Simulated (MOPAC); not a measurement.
**CH5AlN (SMILES [CH3][Al][NH2]) at PM6-D3H4X**

What is the vertical ionisation energy of CH5AlN at PM6-D3H4X? 

The results are computed with MOPAC 23.2.5.

18 further runs of the same task are left out: 1 that didn't finish, 17 set aside as unsound or not needed.

## 1. The system as given

The species is CH5AlN (8 atoms), meant as a doublet with charge 0. SMILES: `[CH3][Al][NH2]`. Geometry: optimised at PM6-D3H4X. This is one conformer, not always the lowest.

Bond lengths: C1–Al2 1.965 Å, Al2–N3 1.779 Å, C1–H4 1.106 Å, C1–H5 1.107 Å, C1–H6 1.105 Å, N3–H7 1.030 Å, N3–H8 1.032 Å. Angles: C1–Al2–N3 122.7°, Al2–C1–H4 107.4°, Al2–C1–H5 107.4°, Al2–C1–H6 108.6°, Al2–N3–H7 117.6°, Al2–N3–H8 117.2°, H4–C1–H5 111.0°, H4–C1–H6 111.6°, H5–C1–H6 110.7°, H7–N3–H8 112.2°.

## 2. Vibrational wavenumbers at PM6-D3H4X

Contents of calc.mop:

```
PM6-D3H4X DOUBLET UHF FORCE THERMO(200,600,200) AUX(PRECISION=6) T=10M THREADS=1
CH5AlN frequencies

C     -0.860454 1     1.030308 1    -0.510038 1
Al     0.677527 1     0.432768 1     0.557829 1
N      1.228791 1    -1.258642 1     0.588267 1
H     -1.448889 1     0.131473 1    -0.773019 1
H     -0.461017 1     1.523228 1    -1.417117 1
H     -1.453035 1     1.741518 1     0.092743 1
H      1.869168 1    -1.537776 1     1.344729 1
H      0.528378 1    -1.987575 1     0.381015 1
```

Started as:

```sh
mopac calc.mop
```

calc.out:

```text
MOPAC v23.2.5
PM6-D3H4X CALCULATION RESULTS
[...]
           Empirical Formula: C H5 N Al  =     8 atoms
      MOLECULAR POINT GROUP   :   C1
[...]
 DIPOLE           X         Y         Z       TOTAL
 POINT-CHG.     0.819    -0.663    -0.706     1.268
 HYBRID        -0.245     0.785    -0.653     1.050
 SUM            0.574     0.122    -1.359     1.480
          GRADIENT NORM =   0.05612
[...]
         ENERGY IS NOT MEANINGFULL. ZERO POINT ENERGY PRINTED
[...]
 FREQUENCY           -36.21         C 1 -- H 6         +33.6% (-99.9%)      0.6%
[...]
 FREQUENCY           212.04         Al2 -- N 3         +19.0% (231.7%)      0.6%
[...]
 FREQUENCY          2695.94         C 1 -- H 6         +56.1% ( 77.6%)     99.1%
[...]
 FREQUENCY          2773.46         N 3 -- H 8         +56.6% ( 77.7%)     98.4%
[...]
 FREQUENCY          2858.93         C 1 -- H 6         +35.0% ( 55.6%)     98.5%
[...]
 FREQUENCY          2877.30         N 3 -- H 7         +57.4% ( 73.5%)     99.0%
[...]
   TEMP. (K)   PARTITION FUNCTION   H.O.F.    ENTHALPY  HEAT CAPACITY ENTROPY
                                   KCAL/MOL   CAL/MOLE    CAL/K/MOL  CAL/K/MOL
 298.00  VIB.     0.1568D+02                  1493.6867     9.6707    10.4821
         ROT.     0.3099D+05                   888.2803     2.9808    23.5310
         INT.     0.4859D+06                  2381.9670    12.6515    34.0131
         TRA.     0.4275D+27                  1480.4672     4.9680    38.0940
         TOT.                       37.665    3862.4342    17.6196    72.1071
 200.00  VIB.     0.6735D+01                   704.7725     6.4874     7.3140
         ROT.     0.1704D+05                   596.1613     2.9808    22.3423
[...]
           FORCE CONSTANT IN CARTESIAN COORDINATES (Millidynes/A)
    ATOM   CHEMICAL       X               Y               Z
   NUMBER   SYMBOL  FORCE CONSTANT  FORCE CONSTANT  FORCE CONSTANT
      1       C        5.520257        5.945470        5.718942
      2      Al        5.729246        4.139275        0.354529
      3       N        6.599801        6.422605        1.206493
      4       H        0.956538        3.578942        0.927543
      5       H        0.957181        0.760889        3.744482
      6       H        1.014682        2.431739        2.053169
      7       H        4.328288        0.942047        0.375632
      8       H        1.599449        3.296237        0.673415
[...]
 * JOB ENDED NORMALLY *
[...]
```

Run time: 0.16 s. Hardware: 1 thread of Arm Neoverse V2, shared host.

## 3. The singlet cation: a single-point energy at PM6-D3H4X

Contents of job.mop:

```
PM6-D3H4X 1SCF CHARGE=1 DISP AUX(PRECISION=9) THREADS=1
CH5AlN charge 1

C     -0.860454 +1     1.030308 +1    -0.510038 +1
Al     0.677527 +1     0.432768 +1     0.557829 +1
N      1.228791 +1    -1.258642 +1     0.588267 +1
H     -1.448889 +1     0.131473 +1    -0.773019 +1
H     -0.461017 +1     1.523228 +1    -1.417117 +1
H     -1.453035 +1     1.741518 +1     0.092743 +1
H      1.869168 +1    -1.537776 +1     1.344729 +1
H      0.528378 +1    -1.987575 +1     0.381015 +1
```

Started as:

```sh
mopac job.mop
```

job.out (excerpt; [...] marks lines left out):

```text
MOPAC v23.2.5
PM6-D3H4X CALCULATION RESULTS
[...]
           Empirical Formula: C H5 N Al  =     8 atoms
      MOLECULAR POINT GROUP   :   C1
[...]
     SCF FIELD WAS ACHIEVED
[...]
                              SUM =        194.28365 KCAL/MOL = FINAL HEAT OF FORMATION
          TOTAL ENERGY            =       -413.37093 EV
          ELECTRONIC ENERGY       =      -1112.25340 EV
          CORE-CORE REPULSION     =        698.88247 EV
          COSMO AREA              =        106.27 SQUARE ANGSTROMS
          COSMO VOLUME            =         92.98 CUBIC ANGSTROMS
          IONIZATION POTENTIAL    =         14.977738 EV
          HOMO LUMO ENERGIES (EV) =        -14.978 -6.330
          NO. OF FILLED LEVELS    =          8
          MOLECULAR WEIGHT        =         58.0387         POINT GROUP:  C1
[...]
                             CARTESIAN COORDINATES
   1    C       -0.860454000     1.030308000    -0.510038000
   2   Al        0.677527000     0.432768000     0.557829000
   3    N        1.228791000    -1.258642000     0.588267000
   4    H       -1.448889000     0.131473000    -0.773019000
   5    H       -0.461017000     1.523228000    -1.417117000
   6    H       -1.453035000     1.741518000     0.092743000
   7    H        1.869168000    -1.537776000     1.344729000
   8    H        0.528378000    -1.987575000     0.381015000
           Empirical Formula: C H5 N Al  =     8 atoms
      MOLECULAR POINT GROUP   :   C1
[...]
              NET ATOMIC CHARGES AND DIPOLE CONTRIBUTIONS
  ATOM NO.   TYPE          CHARGE      No. of ELECS.   s-Pop       p-Pop       d-Pop
    1          C          -0.640363        4.6404     1.13454     3.50583
    2         Al           1.127087        1.8729     0.91013     0.90642     0.05636
    3          N          -0.665030        5.6650     1.55421     4.11082
    4          H           0.213039        0.7870     0.78696
    5          H           0.204733        0.7953     0.79527
    6          H           0.198162        0.8018     0.80184
    7          H           0.269940        0.7301     0.73006
    8          H           0.292432        0.7076     0.70757
 DIPOLE           X         Y         Z       TOTAL
 POINT-CHG.     0.235     1.178     1.502     1.924
 HYBRID         0.612     0.493     1.147     1.390
 SUM            0.846     1.671     2.649     3.245
[...]
 * JOB ENDED NORMALLY *
[...]
```

Wall time 0.04 s (1 thread of Arm Neoverse V2, shared host).

## 4. Outcome

Level: PM6-D3H4X.

```
                                          quantity                 value
               run 2, PM6-D3H4X: heat of formation         37.7 kcal/mol
      run 2, PM6-D3H4X: lowest harmonic wavenumber  36i cm⁻¹ (imaginary)
     run 2, PM6-D3H4X: highest harmonic wavenumber             2877 cm⁻¹
                      singlet cation: total energy          -15.19110 Eh
                       singlet cation: HOMO energy             -14.98 eV
                       singlet cation: LUMO energy              -6.33 eV
                     singlet cation: HOMO–LUMO gap               8.65 eV
                 singlet cation: dispersion energy          -1.13 kJ/mol
                 singlet cation: heat of formation        194.3 kcal/mol
vertical ionisation energy (to the singlet cation)              6.792 eV
```

What this shows: Removing an electron at fixed nuclei costs 6.79 eV (655 kJ/mol). Only the singlet of the ionised species was computed; a triplet could lie lower. 1 mode is imaginary (lowest 36i cm⁻¹); so small a value may be numerical noise or a very soft motion.
